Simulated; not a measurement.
in.yaml

```yaml
crystal:
  periodic: [false, false, false]
  atoms:
    - {symbol: Na, position_ang: [0.000000, 0.000000, 0.218522]}
    - {symbol: H, position_ang: [0.000000, -0.422193, -2.492102]}
    - {symbol: H, position_ang: [0.000000, 0.422193, -2.492102]}
basis:
  gaussian: {orbitals: "6-31G*"}
total_charge: 1
correlation: {active_space: {ras: {orbitals: [1, 0, 17], electrons: 2, max_holes: 4, max_particles: 4}, fixed_orbitals: true}}
```

```sh
$ dft run in.yaml --threads 1 --pin off --events-out ev --progress --plain --max-ram 2393MiB
```

Log:

```
223 factors; integrals over basis functions are off by at most 1.1e-3 eV
mean field evaluation 1: about -4429.4851 eV, gradient 2.8e0 eV
mean field evaluation 2: about -4429.4831 eV, gradient 2.8e0 eV
mean field evaluation 4: about -4429.5202 eV, gradient 5.4e-2 eV
mean field evaluation 8: about -4429.5202 eV, gradient 7.3e-6 eV
mean field -4429.52022925 eV, -162.7818659884 hartree, gradient 7.3e-6 eV, S^2 0.000000; 0 other end points of the search recorded, 0 dependent functions left out
reference -4429.52022925 eV, -162.7818659884 hartree; 6, 6 occupied and 17, 17 virtual orbitals, 223 factors
state -4430.26675246 eV, -162.8093002103 hartree
Total energy: -4430.26675246 eV, -162.8093002103 hartree
```

Natural occupations: 1.9632 0.0315 0.0047 0.0003 0.0003 0.0000 0.0000 0.0000 0.0000 0.0000 0.0000 0.0000 0.0000 0.0000 0.0000 0.0000 0.0000 0.0000.

Ran on 1 thread of AMD EPYC 7B13, shared host: 0.12 s wall, 0.08 GiB peak host memory.
